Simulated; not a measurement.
Several settings on one geometry of C₅⁻ (the lowest doublet isomer of a short search) (that of the charge -1 doublet, PBE-D4/def2-SVPD). The program on 4 threads of Arm Neoverse V2 on a shared host; times are rough.

```xyz
5

C    -0.4090   -0.7385    1.0062
C     0.3933    0.7477   -1.0056
C     0.7893    1.4834   -2.0017
C    -0.8069   -1.4736    2.0019
C     0.0333   -0.0190   -0.0007
```

Totals from different functionals, basis sets or treatments of relativity can't be compared as stabilities.

DK, ANO-RCC and x2c sets are all-electron and run with scalar relativity unless a key says otherwise.

**Question.** Give the basis size and estimate the energy, ⟨S²⟩ and time of these runs.

```json
{"run": "1", "method": "ROKS PBEsol/def2-SVPD", "charge": "-1", "state": "doublet", "further keys": "forces asked"}
{"run": "2", "method": "UKS r2SCANh/def2-TZVPP", "charge": "-1", "state": "doublet", "further keys": "forces asked"}
{"run": "3", "method": "UKS RPBE/cc-pVTZ-DK", "charge": "-1", "state": "doublet", "further keys": "scf: {omitted_lower_state_checks: [starts]}; forces asked"}
```

**Answer.** 
```json
{"run": "1", "functions": "100", "energy (Eh)": "-189.1194", "⟨S²⟩": "–", "wall time": "6.5 s"}
{"run": "2", "functions": "155", "energy (Eh)": "-190.2475", "⟨S²⟩": "0.80", "wall time": "38 s"}
{"run": "3", "functions": "150", "energy (Eh)": "-190.4753", "⟨S²⟩": "0.76", "wall time": "6 s"}
```

The highest occupied level of an anion often lies above zero with these methods, and sets without diffuse functions describe the outer electron poorly.
